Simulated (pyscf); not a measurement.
# Substitution at O: dimethyl ether (H₃C–O–CH₃) + hydroxyl (OH•) -> H₃C–O–OH + methyl (CH₃•)

Gas phase, doublet surface, charge 0. Bonds broken: O2–C7. Bonds formed: O2–O3. Structures and frequencies: ωB97X-D3(BJ)/def2-SVP in PySCF.

Transition state (Å):

```xyz
11

C     -1.9269     0.1136    -0.6241
O     -0.5665     0.0283    -0.2207
O     -0.0158    -1.0496    -1.3124
H     -2.0070     0.5449    -1.6363
H     -2.3800    -0.8899    -0.6198
H     -2.4604     0.7564     0.0892
C     -0.2518     1.4511     1.1702
H      0.7325    -1.3521    -0.7765
H      0.8237     1.3039     1.2893
H     -0.8867     1.1012     1.9887
H     -0.5626     2.3597     0.6476
```

One imaginary mode, 982i cm⁻¹; descent along it reached the two sides named, in the forms told below.

| bond | change | reactant side (Å) | saddle | product side |
|---|---|---|---|---|
| O2–C7 | breaks | 1.404 | 2.015 | 3.5 |
| O2–O3 | forms | 2.8 | 1.630 | 1.422 |

Electronic energies relative to the separated reactants (eV):

```
level                   barrier  reaction energy
----------------------  -------  ---------------
ωB97X-D3(BJ)/def2-TZVP     2.58            +1.84
PBE/def2-TZVP              1.80            +1.52
r²SCAN/def2-TZVP           2.03            +1.64
B3LYP-D3(BJ)/def2-TZVP     2.22            +1.76
PBE0-D3(BJ)/def2-TZVP      2.40            +1.80
M06-2X/def2-TZVP           2.67            +1.87
ωB97M-D3(BJ)/def2-TZVP     2.53            +1.82
HF/def2-TZVP               3.47            +2.47
```

With ωB97M-D3(BJ)/def2-TZVP energies and thermal terms (ideal gas, 1 atm, RRHO with modes under 100 cm⁻¹ raised to 100, one conformer, R ln 2 for chiral ones without a mode under 150 cm⁻¹), in eV:

| T (K) | ΔH‡ | ΔG‡ | ΔH | ΔG |
|---|---|---|---|---|
| 298 | 2.49 | 2.79 | +1.74 | +1.65 |
| 600 | 2.53 | 3.09 | +1.76 | +1.54 |
| 900 | 2.56 | 3.36 | +1.77 | +1.43 |
| 1200 | 2.58 | 3.63 | +1.76 | +1.32 |

On the reactant side the descent ends in a complex, 0.29 eV under the separated species and 2.87 eV under the saddle at ωB97X-D3(BJ)/def2-TZVP. The same reactants have a lower exit, to H₃C–OH + H₃C–O• (barrier +1.71 eV at ωB97M-D3(BJ)/def2-TZVP, against +2.53 eV here). H₃C–O–CH₃ lies 0.49 eV over its isomer H₃C–CH₂–OH (electronic energy, ωB97M-D3(BJ)/def2-TZVP). H₃C–O–OH lies 2.76 eV over its isomer HO–CH₂–OH (electronic energy, ωB97M-D3(BJ)/def2-TZVP). One saddle was located; it need not be the lowest between these sides. The angle at the attacked O is 151°. Left out: orbital degeneracy and the spin-orbit lowering of OH.
